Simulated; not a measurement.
An input meant for AlMe2H (C2H7Al) (charge 0, singlet; with a point charge).

```yaml
crystal:
  periodic: [true, true, true]
  atoms:
    - {symbol: Al, position_ang: [-0.385582, -0.657288, -0.002321]}
    - {symbol: C, position_ang: [1.568403, -0.663493, -0.001312]}
    - {symbol: C, position_ang: [-1.343835, 1.045571, 0.005863]}
    - {symbol: H, position_ang: [1.957771, -0.196455, 0.911136]}
    - {symbol: H, position_ang: [1.966750, -0.068913, -0.831292]}
    - {symbol: H, position_ang: [2.005440, -1.662387, -0.069105]}
    - {symbol: H, position_ang: [-1.151199, 1.601229, -0.919794]}
    - {symbol: H, position_ang: [-0.997582, 1.694218, 0.818254]}
    - {symbol: H, position_ang: [-2.426929, 0.940282, 0.102132]}
    - {symbol: H, position_ang: [-1.193248, -2.032764, -0.013581]}
basis:
  gaussian: {orbitals: def2-mTZVPP, point_charges: [{charge: 1.00, position_ang: [5.320, -0.400, 0.451]}]}
hamiltonian: {xc: {name: B3LYP}}
scf: {omitted_lower_state_checks: [starts]}
output: {forces: true}
```

```sh
$ dft run in.yaml --threads 2 --pin off --events-out ev --progress --plain --max-ram 4352MiB
```

Output, abridged:

```
Error: YAML parse error: error: line 2 column 3: crystal: missing field `lattice` (a structure is typed as `lattice` and `atoms`, a molecule's as `atoms` in Å alone, or read from a run's directory, `checkpoint`)
 --> <input>:2:3
  |
1 | crystal:
2 |   periodic: [true, true, true]
  |   ^ crystal: missing field `lattice` (a structure is typed as `lattice` and `atoms`, a molecule's as `atoms` in Å alone, or read from a run's directory, `checkpoint`)
3 |   atoms:
4 |     - {symbol: Al, position_ang: [-0.385582, -0.657288, -0.002321]}
  |
```

In this input the species is marked periodic without a cell. The program refused the input.

Cost: the run behind this (10 atoms in its input) lasted 0.05 s of wall time on 2 threads of Arm Neoverse V1. The host was shared with other jobs. The program was a development build.
